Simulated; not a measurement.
Predict the output of the script below (Python API).

The script reads `c3h4fno.xyz`:
```text
10

N    -1.87620    0.03650   -0.11860
C    -0.48390    0.24870   -0.34800
O    -0.11530    1.02040   -1.27350
C     0.51390   -0.43080    0.49100
C     1.97970   -0.24070    0.28270
F     2.32420    1.07770    0.51610
H    -2.58720    0.51750   -0.71320
H    -2.20140   -0.59920    0.64330
H     0.18600   -1.10310    1.27280
H     2.26010   -0.52690   -0.75260
```

`opt_c3h4fno.py`
```python
'''Minimum-energy structure of C3H4FNO(+).'''

import itertools

import dft as az
from ase.data import atomic_numbers, covalent_radii
import numpy as np


def main() -> None:
    c3h4fno = az.Crystal.molecule_from_extxyz('c3h4fno.xyz')

    calculation = (
        c3h4fno.calculation()
        .basis(gaussian='def2-SVP')
        .functional('hf')
        .charge(1)
        .spin('collinear', total=1)
    )
    symbols = [site.symbol for site in c3h4fno.cartesian_sites]
    start = np.array([site.position_ang for site in c3h4fno.cartesian_sites], dtype=float)
    summary = calculation.relax(force_tolerance=0.02, max_steps=100).run(threads=1, pin='off').report
    end = np.array(summary['positions_ang'])

    for key in ('converged', 'free_energy_ev', 'reference_energy_ev', 'n_frozen', 'n_occupied', 'n_virtual'):
        print(f'{key:22s} {summary[key]}')

    # pairs closer than 1.2 times the sum of covalent radii, before or after
    radius = [covalent_radii[atomic_numbers[s]] for s in symbols]
    span = lambda where, i, j: np.linalg.norm(where[i] - where[j])
    bonded = [(i, j) for i, j in itertools.combinations(range(len(symbols)), 2) if min(span(start, i, j), span(end, i, j)) < 1.2 * (radius[i] + radius[j])]
    print('pair        before    after (A)')
    for i, j in bonded:
        print(f'{symbols[i]}{i}-{symbols[j]}{j}'.ljust(10), f'{span(start, i, j):8.4f} {span(end, i, j):8.4f}')
    for first, second in list(itertools.combinations(bonded, 2)):
        shared = set(first) & set(second)
        if shared and symbols[(j := shared.pop())] != 'H':
            i, k = sorted((set(first) | set(second)) - {j})
            u, v = end[i] - end[j], end[k] - end[j]
            angle = np.degrees(np.arccos(np.clip(u @ v / np.linalg.norm(u) / np.linalg.norm(v), -1, 1)))
            print(f'final angle {symbols[i]}{i}-{symbols[j]}{j}-{symbols[k]}{k}: {angle:.2f} deg')

    charges = summary['charge_distribution']
    print('dipole moment', round(4.803205 * float(np.linalg.norm(charges['dipole_moment_e_ang'])), 3), 'D')
    print('Mulliken:', [(s, round(q, 3)) for s, q in zip(symbols, charges['mulliken_charges_e'])])


if __name__ == '__main__':
    main()
```

Running `python opt_c3h4fno.py` prints:
```text
converged              True
free_energy_ev         -9363.79711787109
reference_energy_ev    -9363.79711787109
n_frozen               0
n_occupied             [23, 22]
n_virtual              [81, 82]
pair        before    after (A)
N0-C1        1.4269   1.2959
N0-H6        1.0442   1.0061
N0-H7        1.0442   1.0034
C1-O2        1.2601   1.2849
C1-C3        1.4701   1.4469
C3-C4        1.4927   1.3365
C3-H8        1.0820   1.0796
C4-F5        1.3825   1.2807
C4-H9        1.1101   1.0824
final angle C1-N0-H6: 121.54 deg
final angle C1-N0-H7: 120.74 deg
final angle N0-C1-O2: 117.44 deg
final angle N0-C1-C3: 122.93 deg
final angle H6-N0-H7: 117.72 deg
final angle O2-C1-C3: 119.64 deg
final angle C1-C3-C4: 123.54 deg
final angle C1-C3-H8: 117.31 deg
final angle C4-C3-H8: 119.15 deg
final angle C3-C4-F5: 122.54 deg
final angle C3-C4-H9: 123.01 deg
final angle F5-C4-H9: 114.46 deg
dipole moment 5.172 D
Mulliken: [('N', -0.146), ('C', 0.489), ('O', -0.045), ('C', -0.299), ('C', 0.495), ('F', -0.217), ('H', 0.228), ('H', 0.222), ('H', 0.132), ('H', 0.14)]
```

What to keep in mind:
- Total energies depend on the basis set; only differences at equal settings carry meaning.
- The end point is the stationary point reached from this start; no frequency run checks that it is a minimum, and the basis set is modest.
- The run takes the species as open-shell (spin multiplicity 2), which needn't be its ground state.
- An ion's dipole depends on the origin; the program takes it about the centre of nuclear charge.
- Hardware and time: 2.1 min on 1 thread of Arm Neoverse V1, with other jobs on the host, peak memory 0.36 GiB.
